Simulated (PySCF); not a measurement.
Donors bound to B(CH3)3. All species are isolated molecules in the gas phase. One relaxed conformer stands for each flexible species; it need not be the lowest. Strings in code marks are SMILES.

B3LYP has the VWN-RPA correlation part, as in Gaussian. Delta-SCF ions had no search for a lower state. 

A: free base NH3
B: free base N(CH3)3
C: free Lewis acid (`CB(C)C`)
D: adduct with NCH
E: adduct with CH3CN ([B(CH3)3(CH3CN)])
F: adduct with O(CH3)2

Task: Rank these by HOMO–LUMO gap (lowest first), as B3LYP-D3(BJ)/def2-TZVP // B3LYP-D3(BJ)/def2-SVP run with PySCF 2.14.0 gives it.

Result: D (5.90 eV), E (6.27 eV), B (6.70 eV), C (7.93 eV), F (7.98 eV), A (8.03 eV)
